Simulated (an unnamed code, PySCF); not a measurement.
Molecule: sum formula SiN2H3Cl2 (charge 0, doublet). It need not be the lowest isomer of its formula. SMILES: Cl[Si]([NH])(Cl)N
Coordinates optimised at B3LYP-D3(BJ)/def2-TZVP (unnamed code):
```
Si
N 1 1.6855
H 2 1.0060 1 122.81
H 2 1.0074 3 113.46 1 -161.03
N 1 1.7270 2 107.47 3 161.74
H 5 1.0209 1 116.02 2 -153.21
Cl 1 2.0577 2 107.26 3 35.69
Cl 1 2.0667 2 115.79 3 -83.45
```
Charge 0, spin multiplicity 2.


Wanted: enthalpy of formation at 298 K (from the atomisation energy, B3LYP-D3(BJ)/def2-TZVP harmonic zero-point and thermal terms from the unnamed code, and the atoms' enthalpies of formation in the G2/97 table, which holds older values for B and Si; no spin-orbit terms, and no core term in the frozen-core levels), in kcal/mol. Correlated levels leave the core frozen unless marked. UHF or UKS for open shells. Spin-orbit coupling is left out. No relativistic terms. The coupled-cluster limit lacks core correlation, which all-electron functionals hold. CBS(X,Y): correlation extrapolated as X^-3; Hartree-Fock from the larger set. The bracket is a focal-point correction in the basis named.

```
level                                                                 program  enthalpy of formation at 298 K (kcal/mol)  minus last row
-------------------------------------------------------------  --------------  -----------------------------------------  --------------
HF/def2-TZVPD                                                           PySCF                                      136.3           205.5
BLYP-D4/def2-TZVPD                                            unnamed + dftd4                                      -71.7            -2.5
B3LYP-D3(BJ)/def2-TZVPD                                       unnamed + dftd3                                      -69.7            -0.5
B2GP-PLYP-D4/def2-TZVPD                                       unnamed + dftd4                                      -58.3            10.9
RI-MP2/cc-pV(Q+d)Z                                                    unnamed                                      -73.4            -4.2
CCSD/STO-3G                                                           unnamed                                       41.9           111.1
RI-MP2/CBS(cc-pV(T+d)Z,cc-pV(Q+d)Z)+[CCSD(T)-MP2]/cc-pV(T+d)Z         unnamed                                      -69.2             0.0
```
